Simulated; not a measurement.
Input (CCSD(T)/STO-3G):

Input:
```yaml
crystal:
  periodic: [false, false, false]
  atoms:
    - {symbol: N, position_ang: [0.00000000, 0.00000000, -0.00000000]}
    - {symbol: H, position_ang: [-0.66921757, -0.87421575, 0.00485129]}
    - {symbol: H, position_ang: [-0.42113606, 1.01593440, 0.05148382]}
    - {symbol: H, position_ang: [1.09035363, -0.14171865, -0.05633511]}
basis:
  gaussian:
    orbitals: STO-3G
magnetization: {spin_polarized: true, initial_magnetization: 2}
correlation: {method: ccsd_t, electrons: outside_noble_gas}
```

End of the output:

```
reference -1500.73893110 eV, -55.1511384807 hartree; 5, 3 occupied and 2, 4 virtual orbitals, 100 factors
second order -1.11990062 eV of doubles, -0.00000000 eV of singles
coupled cluster: 0.03 GiB planned
cycle   1  -1.48977469 eV  change   -3.7e-1 eV  update   5.2e-2
cycle   2  -1.73056571 eV  change   -2.4e-1 eV  update   2.4e-2
cycle   3  -1.74368006 eV  change   -1.3e-2 eV  update   6.0e-3
cycle   4  -1.74795119 eV  change   -4.3e-3 eV  update   1.4e-3
cycle   5  -1.74667526 eV  change    1.3e-3 eV  update   3.3e-4
cycle   6  -1.74760197 eV  change   -9.3e-4 eV  update   1.3e-4
cycle   7  -1.74719691 eV  change    4.1e-4 eV  update   4.0e-5
cycle   8  -1.74741077 eV  change   -2.1e-4 eV  update   1.6e-5
cycle   9  -1.74737031 eV  change    4.0e-5 eV  update   4.6e-6
cycle  10  -1.74736239 eV  change    7.9e-6 eV  update   7.9e-7
perturbative correction -0.01282809 eV, -0.0004714235 hartree
Total energy: -1502.49912158 eV, -55.2158242875 hartree
```
